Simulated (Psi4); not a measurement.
# SiH4S (Si(SH)H3) at B3LYP/cc-pVDZ (density fitting with def2-universal-jkfit, sweep point 3)

Aim: the vertical ionisation energy of SiH4S (Si(SH)H3) at B3LYP/cc-pVDZ (density fitting with def2-universal-jkfit, sweep point 3), from 2 runs. 

Program for the calculation: Psi4 1.11.

2 further runs of the same task are left out: 2 set aside as unsound or not needed.

## (1) The molecule

SiH4S has 6 atoms, charge 0, and is taken as a singlet. As SMILES, `[H][Si]([H])([H])S`. Geometry: relaxed at GFN2-xTB.

Bond lengths: Si1–S2 2.147 Å, S2–H3 1.325 Å, Si1–H4 1.452 Å, Si1–H5 1.457 Å, Si1–H6 1.458 Å. Angles: Si1–S2–H3 97.0°, S2–Si1–H4 103.2°, S2–Si1–H5 107.7°, S2–Si1–H6 107.7°, H4–Si1–H5 113.2°, H4–Si1–H6 113.1°, H5–Si1–H6 111.3°.

## (2) The energy at B3LYP/cc-pVDZ (density fitting with def2-universal-jkfit, sweep point 3)

Contents of h4ssi.inp:

```
memory 1600 mb

molecule mol {
  0 1
  Si     0.201210    -0.014540    -0.544580
  S      0.253720     0.019820     1.601470
  H     -1.056810     0.059910     1.795240
  H      1.606010    -0.020690    -0.909950
  H     -0.503230     1.180600    -0.990160
  H     -0.500900    -1.225100    -0.952020
  symmetry c1
}

set basis cc-pVDZ
set puream true
set scf_type df
set dft_radial_points 99
set dft_spherical_points 590
set df_basis_scf def2-universal-jkfit

energy("b3lyp")
```

On the command line:

```console
$ psi4 -n 1 h4ssi.inp h4ssi.out
```

h4ssi.out:

```text
[...]
  Running in c1 symmetry.
[...]
  Nuclear repulsion =   89.527504102436609
[...]
  Multiplicity = 1
[...]
  Nalpha       = 17
  Nbeta        = 17
[...]
    Number of basis functions: 56
[...]
   @DF-RKS iter   1:  -690.08226086448406   -2.09550e-01   4.96452e-03 DIIS/ADIIS
[...]
   @DF-RKS iter   8:  -690.13695624396587   -4.71573e-09   1.46492e-07 DIIS
[...]
    Orbital Energies [Eh]
    ---------------------
    Doubly Occupied:
       1A    -88.865616     2A    -66.157860     3A     -7.930987
       4A     -5.894502     5A     -5.891086     6A     -5.885697
       7A     -5.306772     8A     -3.666578     9A     -3.664181
      10A     -3.663930    11A     -0.733667    12A     -0.546972
      13A     -0.417492    14A     -0.372700    15A     -0.364368
      16A     -0.321091    17A     -0.254014
[...]
  @DF-RKS Final Energy:  -690.13695624396587
   => Energetics <=
    Nuclear Repulsion Energy =             89.5275041024366089
    One-Electron Energy =               -1131.8338612660065792
    Two-Electron Energy =                 390.9683526454553544
    DFT Exchange-Correlation Energy =     -38.7989517258512819
    Empirical Dispersion Energy =           0.0000000000000000
    VV10 Nonlocal Energy =                  0.0000000000000000
    Total Energy =                       -690.1369562439660967
[...]
 Multipole Moments:
 ------------------------------------------------------------------------------------
     Multipole            Electronic (a.u.)      Nuclear  (a.u.)        Total (a.u.)
 ------------------------------------------------------------------------------------
 L = 1.  Multiply by 2.5417464519 to convert [e a0] to [Debye]
 Dipole X            :          0.8745555           -1.2039031           -0.3293477
 Dipole Y            :          0.0218743           -0.0178975            0.0039767
 Dipole Z            :          2.6102306           -3.0322731           -0.4220425
 Magnitude           :                                                    0.5353556
[...]
```

Wall time 5.4 s (1 thread of AMD EPYC 9R45 (Zen 5), shared host); peak memory 0.79 GiB.

## (3) The doublet cation, same level

Contents of calc.in:

```
memory 1600 mb

molecule {
  1 2
  Si     0.201210    -0.014540    -0.544580
  S      0.253720     0.019820     1.601470
  H     -1.056810     0.059910     1.795240
  H      1.606010    -0.020690    -0.909950
  H     -0.503230     1.180600    -0.990160
  H     -0.500900    -1.225100    -0.952020
  symmetry c1
}

set globals {
  basis cc-pVDZ
  reference uks
  puream true
  scf_type df
  dft_radial_points 99
  dft_spherical_points 590
  df_basis_scf def2-universal-jkfit
  maxiter 150
}

energy('b3lyp')
```

On the command line:

```console
$ psi4 -n 1 calc.in calc.out
```

calc.out:

```text
[...]
  Running in c1 symmetry.
[...]
  Nuclear repulsion =   89.527504102436609
[...]
  Multiplicity = 2
[...]
  Nalpha       = 17
  Nbeta        = 16
[...]
    Number of basis functions: 56
[...]
   @DF-UKS iter   1:  -689.75811202272848    1.14599e-01   2.84826e-03 DIIS/ADIIS
[...]
   @DF-UKS iter   9:  -689.78194798857101   -7.97286e-09   4.50986e-07 DIIS
[...]
   @S^2 Observed:                7.541651224E-01
[...]
    Orbital Energies [Eh]
    ---------------------
    Alpha Occupied:
       1A    -89.206258     2A    -66.381964     3A     -8.269149
       4A     -6.237248     5A     -6.228196     6A     -6.224180
       7A     -5.533743     8A     -3.894811     9A     -3.890432
      10A     -3.889516    11A     -1.050854    12A     -0.785264
      13A     -0.696495    14A     -0.623548    15A     -0.604985
      16A     -0.576391    17A     -0.565755
    Alpha Virtual:
      18A     -0.219750    19A     -0.214591    20A     -0.158022
      21A     -0.156604    22A     -0.132231    23A      0.023175
      24A      0.030830    25A      0.053397    26A      0.065516
[...]
  @DF-UKS Final Energy:  -689.78194798857101
   => Energetics <=
    Nuclear Repulsion Energy =             89.5275041024366089
    One-Electron Energy =               -1122.5635856167145903
    Two-Electron Energy =                 381.8023002982247931
    DFT Exchange-Correlation Energy =     -38.5481667725176393
    Empirical Dispersion Energy =           0.0000000000000000
    VV10 Nonlocal Energy =                  0.0000000000000000
    Total Energy =                       -689.7819479885710052
[...]
 Multipole Moments:
 ------------------------------------------------------------------------------------
     Multipole            Electronic (a.u.)      Nuclear  (a.u.)        Total (a.u.)
 ------------------------------------------------------------------------------------
 L = 1.  Multiply by 2.5417464519 to convert [e a0] to [Debye]
 Dipole X            :          0.6687723           -1.2039031           -0.5351308
 Dipole Y            :          0.0278620           -0.0178975            0.0099645
 Dipole Z            :          3.0799902           -3.0322731            0.0477171
 Magnitude           :                                                    0.5373464
[...]
```

Wall time 8.1 s (1 thread of AMD EPYC 9R45 (Zen 5), shared host); peak memory 0.79 GiB.

## (4) What came out

At B3LYP/cc-pVDZ (density fitting with def2-universal-jkfit, sweep point 3):

```
                                          quantity          value
                       singlet SiH4S: total energy  -690.13696 Eh
                      singlet SiH4S: dipole moment         1.36 D
                        singlet SiH4S: HOMO energy       -6.91 eV
                        singlet SiH4S: LUMO energy        0.14 eV
                      singlet SiH4S: HOMO–LUMO gap        7.06 eV
                      doublet cation: total energy  -689.78195 Eh
doublet cation: HOMO energy (highest over α and β)      -15.39 eV
 doublet cation: LUMO energy (lowest over α and β)      -12.35 eV
                              doublet cation: ⟨S²⟩          0.754
vertical ionisation energy (to the doublet cation)       9.660 eV
```

In words: The vertical ionisation energy comes to 9.66 eV (223 kcal/mol). −ε(HOMO) before ionisation, 6.91 eV, is 2.75 eV below this ionisation energy.
